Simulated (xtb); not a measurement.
The aim was a calculation of C₂H₇N, charge -1, doublet, at the geometry of the source list (a state made from the parent by changing its charge; the spin is typed, not shown lowest) with GFN2-xTB with ALPB(water) run with xtb.

Here is a job for xtb.
```
$ xtb mol.xyz --gfn 2 --chrg -1 --uhf 1 --alpb water --iterations 3 --json

# file mol.xyz
10

C      1.18970000     0.18650000     0.13320000
N     -0.00830000     0.19880000    -0.68070000
C     -1.20580000    -0.08280000     0.08390000
H      1.35830000    -0.76830000     0.65570000
H      1.10620000     0.97390000     0.88260000
H      2.04980000     0.39670000    -0.49920000
H      0.08390000    -0.48530000    -1.42740000
H     -1.17930000    -1.05360000     0.60350000
H     -2.06480000    -0.06590000    -0.58390000
H     -1.32970000     0.70000000     0.83240000
```

Output, abridged:

```
          :  Broyden damping             0.4000000          :
          :  net charge                         -1          :
          :  unpaired electrons                  1          :
          ...................................................
ERROR STOP

Error termination. Backtrace:

 iter      E             dE          RMSdq      gap      omega  full diag
   1    -10.7657301 -0.107657E+02  0.383E+00    1.23       0.0  T
   2    -10.8083447 -0.426146E-01  0.195E+00    1.09       1.0  T
   3    -10.8091569 -0.812173E-03  0.953E-01    1.05       1.0  T

   *** convergence criteria cannot be satisfied within 3 iterations ***

         #    Occupation            Energy/Eh            Energy/eV
      -------------------------------------------------------------
         1        2.0000           -0.5670449             -15.4301
       ...           ...                  ...                  ...
         5        2.0000           -0.4632221             -12.6049
         6        2.0000           -0.4574209             -12.4471
         7        2.0000           -0.4373027             -11.8996
         8        2.0000           -0.4124720             -11.2239
         9        2.0000           -0.4069504             -11.0737
        10        2.0000           -0.2947608              -8.0208
        11        1.0000            0.1158272               3.1518 (HOMO)
        12                          0.1542789               4.1981 (LUMO)
        13                          0.1705211               4.6401
        14                          0.1786006               4.8600
        15                          0.2099525               5.7131
        16                          0.2340214               6.3680
       ...                                ...                  ...
        19                          0.3105669               8.4510
      -------------------------------------------------------------
                  HL-Gap            0.0384517 Eh            1.0463 eV
             Fermi-level            0.0227931 Eh            0.6202 eV

########################################################################
[ERROR] Program stopped due to fatal error
-3- Single point calculation terminated
-2- xtb_calculator_singlepoint: Electronic structure method terminated
-1- scf: Self consistent charge iterator did not converge
########################################################################

abnormal termination of xtb
```

Task: Find the mistake and give the fix.

Result: --iterations 3 is too few SCF cycles. The run doesn't converge: `-1- scf: Self consistent charge iterator did not converge`. Mend: leave the default.
```diff
-$ xtb mol.xyz --gfn 2 --chrg -1 --uhf 1 --alpb water --iterations 3 --json
+$ xtb mol.xyz --gfn 2 --chrg -1 --uhf 1 --alpb water --json
```
The mended run converges in 10 cycles to a total energy of -10.66957 Eh. The E column of the iteration table is the electronic energy alone, without the repulsion term; it converges to -10.80931 Eh.
